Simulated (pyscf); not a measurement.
A first-order saddle from PySCF, ωB97X-D3(BJ)/def2-SVP:

```xyz
9

O     -1.4547     0.8332    -0.6406
Zr     0.0075    -0.0177     0.7028
O      0.3716     1.1390     2.1654
F      0.3797    -1.8478     1.1024
F      1.3509     0.3230    -0.6215
H     -1.6966     1.7240    -0.9189
H      0.6835     1.6207     2.9320
H     -2.0546     0.3110     0.2117
H     -1.9999    -0.3621     1.0787
```

Surface: singlet, charge 0. Lowest wavenumbers (cm⁻¹): 1056i, 33, 151, 169, 181.

Name the species on either side of this saddle.

HO–Zr(OH)(F)–F (SMILES [OH][Zr]([OH])([F])[F]) + H₂ (SMILES [H][H]) ⇌ H₂O (SMILES O) + HO–ZrH(F)–F (SMILES [OH][ZrH]([F])[F]), a four-centre exchange read from left to right: O–Zr, H–H broken and H–O, H–Zr formed. At ωB97M-D3(BJ)/def2-TZVP it lies +1.42 eV from the left side and -0.18 eV from the right (each side as separated species at their lowest minima found). On the product side the descent ends in an adduct with a O–Zr contact (not fully relaxed), 0.75 eV under the separated species and 0.47 eV under the saddle at ωB97X-D3(BJ)/def2-TZVP. At ωB97M-D3(BJ) the saddle lies under the separated products, which points to a path from their complex (located at ωB97X-D3(BJ) alone), and parting the products costs more than the saddle. What is counted as broken (O–Zr) persists as a longer contact in the product adduct; parting that adduct is a step of its own. At the saddle there is also a short H–Zr contact that neither side keeps. This is the saddle that the search found; another between the same sides may lie lower. Elements past Kr carry the def2 core potentials, without spin-orbit coupling.
